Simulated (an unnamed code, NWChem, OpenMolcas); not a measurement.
## Errors in the atomisation enthalpy at 298 K

8 molecules of light elements (H to F); the atomisation enthalpy at 298 K in kJ/mol, computed less measured. Shapes, held fixed at every level: PBE0-D4/def2-TZVP. Flexible molecules stand in one conformer, not always the lowest. Thermal terms are harmonic and unscaled (B3LYP/6-31G*, PBE0-D4/def2-TZVP); the spin-orbit lowering of the free atoms is taken from their spectra. Programs: unnamed code, NWChem 7.3.0, OpenMolcas 26.06. A level may come from different programs for different species; with the same settings they agree closely. Measured values: Active Thermochemical Tables, CRC Handbook of Chemistry and Physics.

Levels: A = BLYP/6-31G* (spherical functions); B = PBE0/6-31G* (spherical functions); C = B2PLYP/6-31G* (spherical functions); D = BCCD(T)/6-31G* (spherical functions).

| molecule | from tabulated heats | A | B | C | D |
| --- | --- | --- | --- | --- | --- |
| H2O (water) | 927 | -58 | -78 | -94 | -152 |
| CH3 (methyl radical) | 1224 | -7 | -2 | -38 | -123 |
| C3H7N (cyclopropylamine) | 4072 | -48 | +14 | -143 | -411 |
| C4H6O2 (methyl acrylate) | 5007 | -24 | -5 | -163 | -453 |
| C4H8 (SMILES C1CCC1) | 4584 | -50 | +48 | -121 | -387 |
| C4H8O (butyraldehyde) | 5066 | -27 | +28 | -135 | -431 |
| C5H8 (2,3-pentadiene) | 5195 | -28 | +41 | -137 | -435 |
| C4H11N (tert-butylamine) | 5859 | -83 | -1 | -198 | -567 |

**Question.** Which level does best on this set, which worst, and which err to one side?

**Answer.** 
| level | kind | mean error | mean absolute error | worst case |
| --- | --- | --- | --- | --- |
| BLYP/6-31G* (spherical functions) | GGA | -40.6 | 40.6 | C4H11N |
| PBE0/6-31G* (spherical functions) | global hybrid | +5.6 | 27.1 | H2O |
| B2PLYP/6-31G* (spherical functions) | double hybrid | -128.6 | 128.6 | C4H11N |
| BCCD(T)/6-31G* (spherical functions) | coupled cluster or CI | -369.9 | 369.9 | C4H11N |

On this set PBE0/6-31G* (spherical functions) has the smallest mean absolute error and BCCD(T)/6-31G* (spherical functions) the largest. BLYP/6-31G* (spherical functions) is too low in 8 of 8; B2PLYP/6-31G* (spherical functions) is too low in 8 of 8; BCCD(T)/6-31G* (spherical functions) is too low in 8 of 8. The tabulated value of C4H6O2 is in doubt (older tables, estimates, or at odds with other calculations) and kept here. Over the 7 molecules whose values aren't doubted the mean absolute errors are A 43.0; B 30.3; C 123.7; D 358.0. A functional in a double-zeta set wins here by errors that cancel. For BCCD(T)/6-31G* (spherical functions) the error grows with the size of the molecule. Correlated wave functions converge slowly with the basis. Open shells run unrestricted. The set is small.

Timing: PBE0-D4/def2-TZVP vibrational analysis in the unnamed code (5 runs, 3 to 16 atoms), 0.8 s to 5.1 min each on 2 to 4 threads. Each time covers all that its run computed. Some hosts were shared, so the times are rough. The unnamed code was a development build.
